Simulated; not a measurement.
Reaction: F2 (molecular fluorine, SMILES FF) → 2 F (doublet) (the F-F bond breaks)
Each species at its own B3LYP-D3(BJ)/def2-TZVP minimum.

Property: bond dissociation energy (enthalpy at 298 K, B3LYP-D3(BJ) rigid-rotor harmonic-oscillator terms), in kcal/mol. Radicals and triplets start from unrestricted determinants; spin-orbit coupling is neglected. CBS(X,Y): correlation extrapolated as X^-3, Hartree-Fock from the larger set (Q,5: extrapolated as (X+1)exp(-9√X)). A bracket is a step between two methods taken in the basis named. The functionals are non-relativistic, so their misses hold any scalar relativity. Double hybrids freeze cores in their MP2 part. 'core' is core correlation in cc-pwCVTZ, 'X2C' scalar relativity in cc-pVTZ-DK, both at CCSD(T). The restricted determinant of F2 (FF, singlet) is unstable towards broken spin symmetry in at least one set run.

From measured enthalpies of formation at 298 K: 37.9 kcal/mol (Active Thermochemical Tables 1.112 (ions: stationary electron), as tabulated in the package chemicals). The calculations leave out spin-orbit terms, which stabilise the F atoms and would lower every computed value by more than the smallest errors below, so those errors don't rank the levels.

Q: What does PBE/def2-TZVPD give here, and how do the other levels compare?

A: PBE gives 51.8 kcal/mol, 13.9 kcal/mol above it. Errors of the others: r2SCAN/def2-TZVPD 0.1; B3LYP/def2-TZVPD -1.8; B2PLYP/def2-TZVPD -3.1; CCSD(T)/CBS(cc-pVQZ,cc-pV5Z) + core + X2C -0.2; CCSD(T)/CBS(cc-pVQZ,cc-pV5Z) + [CCSDT(Q) - CCSD(T)]/cc-pVQZ + [CCSDTQ - CCSDT(Q)]/cc-pVDZ + core + X2C 0.4 kcal/mol. Nearer than PBE: r2SCAN/def2-TZVPD, B3LYP/def2-TZVPD, B2PLYP/def2-TZVPD, CCSD(T)/CBS(cc-pVQZ,cc-pV5Z) + core + X2C, CCSD(T)/CBS(cc-pVQZ,cc-pV5Z) + [CCSDT(Q) - CCSD(T)]/cc-pVQZ + [CCSDTQ - CCSDT(Q)]/cc-pVDZ + core + X2C.
